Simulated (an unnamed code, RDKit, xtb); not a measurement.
Molecule: acetonitrile, C2H3N (charge 0, singlet). SMILES: C(#N)C

Atoms: C1, C2, N3, H4, H5, H6. Bonds: C1-C2, C1-H4, C1-H5, C1-H6, C2-N3.

Optimised bond lengths (Å) and angles (degrees) at several levels: GFN-FF with xtb; MMFF94 with RDKit; GFN1-xTB with xtb; HF/def2-TZVP with the unnamed code; PBE/def2-TZVP with the unnamed code; B3LYP-D3(BJ)/def2-TZVP with the unnamed code; PBE0/def2-TZVP with the unnamed code.

```
coordinate  GFN-FF  MMFF94  GFN1-xTB  HF/def2-TZVP  PBE/def2-TZVP  B3LYP-D3(BJ)/def2-TZVP  PBE0/def2-TZVP
----------  ------  ------  --------  ------------  -------------  ----------------------  --------------
C1-C2        1.401   1.462     1.452         1.464          1.454                   1.454           1.449
C1-H4        1.091   1.094     1.091         1.081          1.099                   1.090           1.091
C2-N3        1.156   1.160     1.147         1.126          1.163                   1.149           1.149
C2-C1-H4     111.2   110.8     110.0         109.7          110.3                   110.1           110.1
H4-C1-H5     107.7   108.1     109.0         109.3          108.6                   108.8           108.8
C1-C2-N3     180.0   180.0     180.0         180.0          180.0                   180.0           180.0
```
